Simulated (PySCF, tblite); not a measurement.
hydrogen bromide and dimethyl sulfide

A gas-phase complex of hydrogen bromide and dimethyl sulfide; neutral, singlet. The structure comes from a short search (6 tight-binding starts) and was relaxed by PBE0-D3(BJ)/def2-SVPD; another way of binding may lie lower. No frequency run checks that it is a minimum.

| part | name | SMILES | atoms | charge | multiplicity |
| --- | --- | --- | --- | --- | --- |
| 1 | hydrogen bromide | Br | 1–2 | 0 | 1 |
| 2 | dimethyl sulfide | CSC | 3–11 | 0 | 1 |

```xyz
11

Br    0.319    0.288    0.167
H     0.001   -1.162   -0.017
C     1.490   -3.287    0.761
S     0.089   -3.139   -0.365
C     0.970   -2.842   -1.911
H     2.062   -2.348    0.790
H     1.087   -3.491    1.761
H     2.141   -4.118    0.459
H     0.216   -2.716   -2.697
H     1.572   -1.925   -1.840
H     1.611   -3.699   -2.160
```
(Å; atoms numbered from 1)

```json
{"contact": "H2···S4", "kind (by geometry)": "hydrogen bond", "distance (Å)": "2.009", "angle (°)": "165"}
```

Interaction energies are complex less parts, with the parts frozen as they stand in it; counterpoise-corrected, in kcal/mol (PySCF).

**Question.** Give the interaction energy at each level run.

**Answer.** 
```json
{"level": "wB97M-D3(BJ)/def2-TZVPD", "interaction": "-7.06", "superposition error removed": "-0.25"}
{"level": "PBE0-D3(BJ)/def2-TZVPD", "interaction": "-9.92", "superposition error removed": "-0.25"}
{"level": "RI-MP2/def2-TZVPD", "interaction": "-7.65", "superposition error removed": "-1.69"}
```

**Question.** What holds them together? Decompose the wB97M-D3(BJ)/def2-TZVPD energy: frozen parts, their antisymmetrised product, then relaxation.

**Answer.** electrostatic -16.8, Pauli repulsion +29.3, orbital relaxation -17.4, dispersion correction -2.3 kcal/mol, which sum to the value before the counterpoise correction; the Pauli term holds the exchange-correlation of the frozen density too. Of the attraction, 48 % is orbital relaxation, 46 % is electrostatic, 6 % is dispersion correction.

The parts were also relaxed and run alone, at the levels used for the complex: shieldings by PBE0/pcSseg-2; core levels by delta-SCF with SCAN, pcX-2 on the ionised atom and pcseg-1 elsewhere, spin-free X2C (2p3/2 is the spin-free 2p value less a third of a first-order spin-orbit splitting).

Values alone: Br1–H2 bond (Å): 1.424; shielding of H2 (ppm): 30.82; shielding of S4 (ppm): 576.8; shielding of Br1 (ppm): 2589.3; C3 1s core level (eV): 291.27; S4 2p3/2 core level (eV): 169.15.

**Question.** How do these values change when the complex forms?

**Answer.** 
| property | alone | in the complex | change |
| --- | --- | --- | --- |
| Br1–H2 bond (Å) | 1.424 | 1.496 | +0.072 |
| shielding of H2 (ppm) | 30.82 | 20.80 | -10.02 |
| shielding of S4 (ppm) | 576.8 | 557.7 | -19.1 |
| shielding of Br1 (ppm) | 2589.3 | 2660.2 | +70.9 |
| C3 1s core level (eV) | 291.27 | 291.72 | +0.45 |
| S4 2p3/2 core level (eV) | 169.15 | 169.90 | +0.75 |

Density functionals tend to overstate the lengthening and the red shift of so strongly bound an X–H bond.

Shieldings and excitations lack spin-orbit coupling, which matters at and next to atoms heavier than Zn.

Timing: 6 timed runs behind this (inputs of 11 atoms) took 19 s to 2.4 min of wall time each (median 53 s), on one thread of Arm Neoverse N1. Of these: PBE0/pcSseg-2 NMR shielding in PySCF, 1.7 min. The hosts were shared, so the times are rough.
